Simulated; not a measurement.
## 1T (CdI2-type) VSe2 (undistorted form, which takes a superstructure on cooling)

All values below come from revPBE (plane waves, PAW).

Run with plane-wave cutoff 520 eV, spin-polarised with parallel moments, scalar-relativistic PAW data made under PBE.

Cell (relaxed at this level):

```
VSe2
1.0
    3.38396     0.00000     0.00000
   -1.69198     2.93060     0.00000
    0.00000     0.00000     8.96411
V Se
1 2
Cartesian
  0.00000   0.00000   0.00000
  0.00000   1.95373   1.57419
  1.69198   0.97687   7.38992
```
Starting moments (μB, in the order of the record's atoms V Se Se): 2.0 0.0 0.0.

```
Item                        Result
-------------------  -------------
volume per atom      30.47 Å³/atom
lattice parameter a        3.415 Å
c axis length              9.047 Å
```

Note: the magnetic order was assumed, not searched for or taken from measurement; for a layered or molecular solid the relaxed cell lies over 5 % above the published volume, where the minimum can be shallow; the cell comes from a level without a dispersion term, which matters for the spacing of layers, chains or molecules; the moments ended far under their starting size, a low-moment state that need not be the lowest; the volume lies 49 % above that of the published cell.

The computed numbers hold no vibrational or temperature effects.

The program is an electronic-structure code.
